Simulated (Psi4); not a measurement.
# H2S2: GAM/6-311G(d) (ZORA, density fitting)

Aim: the vertical singlet–triplet gap of H2S2 at GAM/6-311G* (ZORA, density fitting), from 2 runs. 

The calculation is run with Psi4 1.11.

2 further runs of the same task are left out: 2 set aside as unsound or not needed.

## Step 1: The system as given

The species is H2S2 (4 atoms), meant as a singlet with charge 0. The shape is that of a GFN2-xTB optimisation.

Bond lengths: S1–S2 2.045 Å, S1–H3 1.340 Å, S2–H4 1.340 Å. Angles: S1–S2–H4 98.2°, S2–S1–H3 98.1°.

## Step 2: The charge distribution at GAM/6-311G(d) (ZORA, density fitting)

job.inp reads:

```
memory 1.6 GB

molecule {
  0 1
  S
  S 1 r2
  H 1 r3 2 a3
  H 2 r4 1 a4 3 d4

  r2 = 2.045302
  r3 = 1.339774
  a3 = 98.09434
  r4 = 1.339902
  a4 = 98.16985
  d4 = -95.97179
  symmetry c1
}

set basis 6-311G*
set reference rks
set scf_type mem_df
set relativistic zora

energy_value, wavefunction = energy('gam', return_wfn=True)
oeprop(wavefunction, 'LOWDIN_CHARGES', 'QUADRUPOLE', 'WIBERG_LOWDIN_INDICES', 'MAYER_INDICES', 'MBIS_CHARGES', title='GAM')
print_variables()
```

The run is started by

```console
psi4 job.inp job.out -n 1
```

job.out:

```text
Psi4 1.11 release

Relativistic analytic gradients are not implemented yet, re-routing to finite differences.

   => Loading Basis Set <=

    Name: 6-311G*
    Role: ORBITAL
    Keyword: BASIS

         ---------------------------------------------------------
                                   SCF
                              RKS Reference
                        1 Threads,   1525 MiB Core
         ---------------------------------------------------------

  ==> Geometry <==

    Molecular point group: c1
    Full point group: C1

    Geometry (in Angstrom), charge = 0, multiplicity = 1:

       Center              X                  Y                   Z               Mass
    ------------   -----------------  -----------------  -----------------  -----------------
         S           -0.020155127844    -0.018158625381    -1.022677985236    31.972071174400
         S           -0.020155127844    -0.018158625381     1.022624014764    31.972071174400
         H           -0.020155127844     1.308267972478    -1.211322761380     1.007825032230
         H            1.298950873819    -0.156145640621     1.213034911529     1.007825032230

  Running in c1 symmetry.

  Rotational constants: A =      4.94044  B =      0.23590  C =      0.23481 [cm^-1]
  Rotational constants: A = 148110.61698  B =   7072.11436  C =   7039.39385 [MHz]
  Nuclear repulsion =   85.558354230155686

  Charge       = 0
  Multiplicity = 1
  Electrons    = 34
  Nalpha       = 17
  Nbeta        = 17

  ==> Algorithm <==

  SCF Algorithm Type is MEM_DF.
  DIIS enabled.
  MOM disabled.
  Fractional occupation disabled.
  Guess Type is SAD.
  Energy threshold   = 1.00e-06
  Density threshold  = 1.00e-06
  Integral threshold = 1.00e-12

  ==> Primary Basis <==

  Basis Set: 6-311G*
    Blend: 6-311G*
    Number of shells: 30
    Number of basis functions: 58
    Number of Cartesian functions: 60
    Spherical Harmonics?: true
    Max angular momentum: 2

  ==> DFT Potential <==

   => LibXC <=

    Version 7.1.2

   => Composite Functional: GAM <=

   GAM GGA Minessota Exchange-Correlation Functional

    Deriv               =              1
    GGA                 =           TRUE
    Meta                =          FALSE

    Exchange Hybrid     =          FALSE
    MP2 Hybrid          =          FALSE

   => Exchange Functionals <=

    1.0000     XC_GGA_X_GAM

   => Correlation Functionals <=

    1.0000     XC_GGA_C_GAM

   => LibXC Density Thresholds  <==

    XC_GGA_C_GAM:  1.00E-14
    XC_GGA_X_GAM:  1.00E-14

   => Molecular Quadrature <=

    Radial Scheme          =       TREUTLER
    Pruning Scheme         =           NONE
    Nuclear Scheme         =       TREUTLER

    Blocking Scheme        =         OCTREE
    BS radius alpha        =              1
    Pruning alpha          =              1
    Radial Points          =             75
    Spherical Points       =            302
    Total Points           =          86764
    Total Blocks           =            710
    Max Points             =            256
    Max Functions          =             53
    Weights Tolerance      =       1.00E-15

   => Loading Basis Set <=

    Name: (6-311G* AUX)
    Role: JKFIT
    Keyword: DF_BASIS_SCF

  ==> Integral Setup <==

  DFHelper Memory: AOs need 0.009 GiB; user supplied 1.011 GiB.
  SCF_SUBTYPE=INCORE selected. In-core MEM_DF algorithm will be used.
  Using in-core AOs.

  ==> MemDFJK: Density-Fitted J/K Matrices <==

    J tasked:                   Yes
    K tasked:                    No
    wK tasked:                   No
    Memory [MiB]:              1035
    Algorithm:                 Core
    Schwarz Cutoff:           1E-12
    Mask sparsity (%):       3.9239
    Fitting Condition:        1E-10

   => Auxiliary Basis Set <=

  Basis Set: (6-311G* AUX)
    Blend: CC-PVTZ-JKFIT
    Number of shells: 94
    Number of basis functions: 302
    Number of Cartesian functions: 360
    Spherical Harmonics?: true
    Max angular momentum: 4

  Cached 100.0% of DFT collocation blocks in 0.106 [GiB].

 OEINTS: Using relativistic (ZORA) kinetic integrals.

        ____  ____  ___  ___
       /_  / / __ \/ _ \/ _ |
        / /_/ /_/ / , _/ __ |
       /___/\____/_/|_/_/ |_|
      ========================

  ==> ZORA Details <==
    Total number of grid points: 952464
    Total number of batches: 6253
    Using 1 thread(s)

  Minimum eigenvalue in the overlap matrix is 2.2160594234E-02.
  Reciprocal condition number of the overlap matrix is 5.0428619162E-03.
    Using symmetric orthogonalization.

  ==> Pre-Iterations <==

  SCF Guess: Superposition of Atomic Densities via on-the-fly atomic UHF (no occupation information).

   -------------------------
    Irrep   Nso     Nmo
   -------------------------
     A         58      58
   -------------------------
    Total      58      58
   -------------------------

  ==> Iterations <==

                           Total Energy        Delta E     RMS |[F,P]|

   @DF-RKS iter SAD:  -800.63457959066977   -8.00635e+02   0.00000e+00
   @DF-RKS iter   1:  -800.74449724087333   -1.09918e-01   1.29884e-02 ADIIS/DIIS
   @DF-RKS iter   2:  -800.73952540779351    4.97183e-03   9.55091e-03 ADIIS/DIIS
   @DF-RKS iter   3:  -800.83848958447720   -9.89642e-02   2.07379e-03 ADIIS/DIIS
   @DF-RKS iter   4:  -800.84800595714660   -9.51637e-03   2.61661e-04 ADIIS/DIIS
   @DF-RKS iter   5:  -800.84814054054027   -1.34583e-04   5.79609e-05 DIIS
   @DF-RKS iter   6:  -800.84814666461102   -6.12407e-06   9.63462e-06 DIIS
   @DF-RKS iter   7:  -800.84814684350033   -1.78889e-07   2.47972e-06 DIIS
   @DF-RKS iter   8:  -800.84814685553874   -1.20384e-08   4.57155e-07 DIIS
  Energy and wave function converged.

  ==> Post-Iterations <==

   Electrons on quadrature grid:
      Ntotal   =   34.0000009011 ; deviation = 9.011e-07

    Orbital Energies [Eh]
    ---------------------

    Doubly Occupied:

       1A    -88.421447     2A    -88.421420     3A     -7.845514
       4A     -7.845485     5A     -5.841165     6A     -5.840956
       7A     -5.835111     8A     -5.835059     9A     -5.824978
      10A     -5.824947    11A     -0.760356    12A     -0.625210
      13A     -0.428755    14A     -0.377697    15A     -0.329181
      16A     -0.237919    17A     -0.229546

    Virtual:

      18A     -0.070763    19A     -0.017059    20A     -0.004045
      21A      0.117505    22A      0.139416    23A      0.148139
      24A      0.152785    25A      0.183019    26A      0.183760
      27A      0.208854    28A      0.327242    29A      0.542465
      30A      0.553426    31A      0.565573    32A      0.573991
      33A      0.654001    34A      0.659800    35A      0.696021
      36A      0.810173    37A      0.813657    38A      0.876502
      39A      0.890547    40A      1.053679    41A      1.472766
      42A      1.481575    43A      1.578795    44A      1.598737
      45A      1.616704    46A      1.693625    47A      2.141866
      48A      2.198299    49A      7.363654    50A      7.456542
      51A     16.791397    52A     16.795555    53A     16.819665
      54A     16.859322    55A     16.866023    56A     16.950220
      57A    184.340736    58A    184.436251

    Final Occupation by Irrep:
              A
    DOCC [    17 ]
    NA   [    17 ]
    NB   [    17 ]

  @DF-RKS Final Energy:  -800.84814685553874

   => Energetics <=

    Nuclear Repulsion Energy =             85.5583542301556861
    One-Electron Energy =               -1276.4890073327342179
    Two-Electron Energy =                 442.4800314377701511
    DFT Exchange-Correlation Energy =     -52.3975251907302493
    Empirical Dispersion Energy =           0.0000000000000000
    VV10 Nonlocal Energy =                  0.0000000000000000
    Total Energy =                       -800.8481468555387437

Computation Completed

Properties will be evaluated at   0.000000,   0.000000,   0.000000 [a0]

Properties computed using the SCF density matrix

 Multipole Moments:

 ------------------------------------------------------------------------------------
     Multipole            Electronic (a.u.)      Nuclear  (a.u.)        Total (a.u.)
 ------------------------------------------------------------------------------------

 L = 1.  Multiply by 2.5417464519 to convert [e a0] to [Debye]
 Dipole X            :         -0.7466035            1.1977682            0.4511647
 Dipole Y            :         -0.6727049            1.0791211            0.4064163
 Dipole Z            :         -0.0019522            0.0016037           -0.0003485
 Magnitude           :                                                    0.6072264

 ------------------------------------------------------------------------------------

	total time  =          3 seconds =       0.05 minutes

Properties will be evaluated at   0.000000,   0.000000,   0.000000 [a0]

Properties computed using the GAM density matrix

 Multipole Moments:

 ------------------------------------------------------------------------------------
     Multipole            Electronic (a.u.)      Nuclear  (a.u.)        Total (a.u.)
 ------------------------------------------------------------------------------------

 L = 1.  Multiply by 2.5417464519 to convert [e a0] to [Debye]
 Dipole X            :         -0.7466035            1.1977682            0.4511647
 Dipole Y            :         -0.6727049            1.0791211            0.4064163
 Dipole Z            :         -0.0019522            0.0016037           -0.0003485
 Magnitude           :                                                    0.6072264

 L = 2.  Multiply by 1.3450342976 to convert [e a0^2] to [Debye ang]
 Quadrupole XX       :        -26.2090628            6.0732347          -20.1358280
 Quadrupole XY       :          0.4572211           -0.7766429           -0.3194218
 Quadrupole XZ       :         -4.4509943            5.7140770            1.2630827
 Quadrupole YY       :        -26.3047165            6.2368579          -20.0678586
 Quadrupole YZ       :          4.9362283           -6.3355304           -1.3993021
 Quadrupole ZZ       :       -149.8412539          130.0040392          -19.8372147
 Traceless XX        :         41.2426149          -41.3648092           -0.1221943
 Traceless YY        :         41.1469612          -41.2011860           -0.0542248
 Traceless ZZ        :        -82.3895762           82.5659952            0.1764191

 ------------------------------------------------------------------------------------
  Lowdin Charges: (a.u.)
   Center  Symbol    Alpha    Beta     Spin     Total
       1     S     8.02687  8.02687  0.00000 -0.05373
       2     S     8.02697  8.02697  0.00000 -0.05395
       3     H     0.47307  0.47307  0.00000  0.05385
       4     H     0.47309  0.47309  0.00000  0.05382

  Total alpha = 17.00000, Total beta = 17.00000, Total charge =  0.00000
  ==> Computing MBIS Charges <==

  Electron Count from Grid (Expected Number): 34.00000 (34.00000)
  Difference:  0.00000

  MBIS Charges: (a.u.)
   Center  Symbol  Z      Pop.       Charge
      1       S   16   16.195786   -0.195786
      2       S   16   16.196255   -0.196255
      3       H    1    0.803963    0.196037
      4       H    1    0.803997    0.196003

  MBIS Dipoles: [e a0]
   Center  Symbol  Z        X           Y           Z
      1       S   16   -0.012754   -0.072954    0.013347
      2       S   16   -0.073596   -0.005033   -0.013514
      3       H    1   -0.001122    0.050488   -0.004403
      4       H    1    0.050050   -0.006361    0.004552

  MBIS Quadrupoles: [e a0^2]
   Center  Symbol  Z      XX        XY        XZ        YY        YZ        ZZ
      1       S   16   -10.8285   -0.0124   -0.0350   -9.8168   -0.1744   -9.7653
      2       S   16   -9.8323   -0.1168    0.1768   -10.8166    0.0173   -9.7667
      3       H    1   -0.4503   -0.0004    0.0003   -0.4577    0.0101   -0.4177
      4       H    1   -0.4578    0.0003   -0.0101   -0.4504    0.0008   -0.4178

  MBIS Octupoles: [e a0^3]
   Center  Symbol  Z      XXX       XXY       XXZ       XYY       XYZ       XZZ       YYY       YYZ       YZZ       ZZZ
      1       S   16   -0.0228    0.1046    0.7549   -0.0305   -0.0282   -0.1784   -1.5086    0.1910    0.2158   -2.1676
      2       S   16   -1.4889    0.1473   -0.1928    0.0887   -0.0307    0.1957   -0.0535   -0.7552   -0.1991    2.1683
      3       H    1   -0.0022    0.0314    0.0036   -0.0014    0.0001   -0.0021    0.0314    0.0053    0.0198   -0.0192
      4       H    1    0.0314    0.0019   -0.0053    0.0306    0.0001    0.0194   -0.0119   -0.0035   -0.0042    0.0193

  MBIS Radial Moments:
   Center  Symbol  Z      [a0^2]      [a0^3]      [a0^4]
      1       S   16   30.410554   80.827257   264.955980
      2       S   16   30.415537   80.846814   265.041612
      3       H    1    1.325661    2.415639    5.296192
      4       H    1    1.325967    2.416430    5.298435

  MBIS Valence Widths: [a0]
   Center  Symbol  Z     Width
      1       S   16    0.579649
      2       S   16    0.579682
      3       H    1    0.374719
      4       H    1    0.374753

  MBIS Valence Charges: (a.u.)
   Center  Symbol  Z     Charge
      1       S   16   -7.401499
      2       S   16   -7.401873
      3       H    1   -0.803963
      4       H    1   -0.803997

  Mayer Bond Indices:

  Irrep: 1 Size: 4 x 4

                 1                   2                   3                   4

    1     0.00000000000000     0.93322109838184     0.88535661613258     0.00730380125514
    2     0.93322109838184     0.00000000000000     0.00711393066051     0.88518216659177
    3     0.88535661613258     0.00711393066051     0.00000000000000    -0.00005041857720
    4     0.00730380125514     0.88518216659177    -0.00005041857720     0.00000000000000

  Atomic Valences:

 #  #
 Irrep: 1
      1:    1.825881515769553
      2:    1.825517195634116
      3:    0.892420128215894
      4:    0.892435549269711

  Wiberg Bond Indices using Orthogonal Lowdin Orbitals:

  Irrep: 1 Size: 4 x 4

                 1                   2                   3                   4

    1     0.00000000000000     1.39036213608974     0.99771074650237     0.05610465869953
    2     1.39036213608974     0.00000000000000     0.05603738100302     0.99758088256052
    3     0.99771074650237     0.05603738100302     0.00000000000000     0.00082247565894
    4     0.05610465869953     0.99758088256052     0.00082247565894     0.00000000000000

  Atomic Valences:

 #  #
 Irrep: 1
      1:    2.444177541291639
      2:    2.443980399653275
      3:    1.054570603164334
      4:    1.054508016918989

  Variable Map:
  ----------------------------------------------------------------------------
  "CURRENT ENERGY"              =>    -800.848146855539
  "CURRENT REFERENCE ENERGY"    =>    -800.848146855539
  "DD SOLVATION ENERGY"         =>       0.000000000000
  "DFT FUNCTIONAL TOTAL ENERGY" =>    -800.848146855539
  "DFT TOTAL ENERGY"            =>    -800.848146855539
  "DFT VV10 ENERGY"             =>       0.000000000000
  "DFT XC ENERGY"               =>     -52.397525190730
  "GRID ELECTRONS ALPHA"        =>      17.000000450540
  "GRID ELECTRONS BETA"         =>      17.000000450540
  "GRID ELECTRONS TOTAL"        =>      34.000000901079
  "NUCLEAR REPULSION ENERGY"    =>      85.558354230156
  "ONE-ELECTRON ENERGY"         =>   -1276.489007332734
  "PCM POLARIZATION ENERGY"     =>       0.000000000000
  "PE ENERGY"                   =>       0.000000000000
  "SCF ITERATION ENERGY"        =>    -800.848146855539
  "SCF ITERATIONS"              =>       8.000000000000
  "SCF TOTAL ENERGY"            =>    -800.848146855539
  "TWO-ELECTRON ENERGY"         =>     442.480031437770
  "XC GRID RADIAL POINTS"       =>      75.000000000000
  "XC GRID SPHERICAL POINTS"    =>     302.000000000000
  "XC GRID TOTAL POINTS"        =>   86764.000000000000

  Array Variable Map:
  ----------------------------------------------------------------------------
  "CURRENT DIPOLE"              =>       0.451164706348 ... -0.000348490811 1 by 3
  "GAM DIPOLE"                  =>       0.451164706348 ... -0.000348490811 1 by 3
  "GAM QUADRUPOLE"              =>     -20.135828038523 ... -19.837214707522 1 by 6
  "SCF DIPOLE"                  =>       0.451164706348 ... -0.000348490811 1 by 3
  "SCF TOTAL ENERGIES"          =>    -800.634579590670 ... -800.848146855539 1 by 9

    Psi4 run time: 0:00:05.04
```

Run time: 6 s. Hardware: 1 thread of Intel Xeon 6975P-C (Granite Rapids), shared host; peak memory 0.43 GiB.

Atomic charges (e):

| atom | Löwdin | MBIS |
| --- | --- | --- |
| S1 | -0.054 | -0.196 |
| S2 | -0.054 | -0.196 |
| H3 | +0.054 | +0.196 |
| H4 | +0.054 | +0.196 |

[end of part 1 of 2]
